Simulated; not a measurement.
Born–Oppenheimer molecular dynamics of BFH3N (6 atoms, charge 0, multiplicity 1). It starts from a relaxed structure.

Level of theory: RHF/def2-SVP.

```json
{
 "ensemble": "NVE (velocity Verlet)",
 "time step": "0.5 fs",
 "steps asked": "150",
 "starting velocities drawn for": "200 K",
 "seed": "397829"
}
```

First frame:

```xyz
6
Properties=species:S:1:pos:R:3
B 0.067 0.013 -0.049
F -0.025 -0.630 1.111
N 1.278 0.014 -0.730
H 2.092 -0.451 -0.384
H 1.405 0.480 -1.603
H -0.901 0.575 -0.475
```

(1) What does the run give?

(2) What happens to the structure?

(3) How do temperature and energy run in time?

Answers

(1) All steps were run.

```
steps done                                               : 150
time covered                                             : 75 fs
mean temperature over the second half                    : 101 K
spread of the potential energy over the second half      : 2.3 meV per atom
mean potential energy of the second half above the start : 8.7 meV per atom
```

The conserved energy stayed within 0.22 meV per atom of its start (net change 0.11 meV per atom), so the integration is sound. Over the second half the temperature averaged 0.50 of the 200 K drawn at the start: a run that starts near a minimum puts about half its kinetic energy into the potential. A run of 0.075 ps of so small a system gives no equilibrium averages.

(2) The same pairs are bonded in the first frame and the last. Pairs count as bonded within 1.25 times the sum of covalent radii (0.12 Å more for H–H). This is one draw of velocities; another would differ in detail.

(3) 
```tsv
time (fs)	T (K)	potential energy less start (eV)	conserved less start (meV/atom)
0	200	0.000	0.00
2.5	95	0.055	0.19
5	105	0.049	0.05
7.5	73	0.067	0.13
10	89	0.058	0.14
12.5	130	0.037	0.05
15	52	0.078	0.21
17.5	113	0.045	0.03
20	55	0.076	0.18
22.5	97	0.053	0.06
25	98	0.053	0.10
27.5	96	0.055	0.16
30	158	0.022	0.04
32.5	84	0.061	0.21
35	128	0.038	0.04
37.5	86	0.060	0.17
40	118	0.043	0.08
42.5	122	0.041	0.08
45	70	0.068	0.17
47.5	108	0.048	0.04
50	50	0.079	0.20
52.5	102	0.051	0.06
55	92	0.057	0.15
57.5	112	0.046	0.09
60	103	0.051	0.08
62.5	57	0.075	0.18
65	133	0.035	0.05
67.5	125	0.040	0.16
70	132	0.036	0.07
72.5	86	0.060	0.15
75	92	0.057	0.11
```

Time of the run: 100 s on 1 thread of Arm Neoverse N1, with other jobs on the host, peak memory 0.086 GiB.
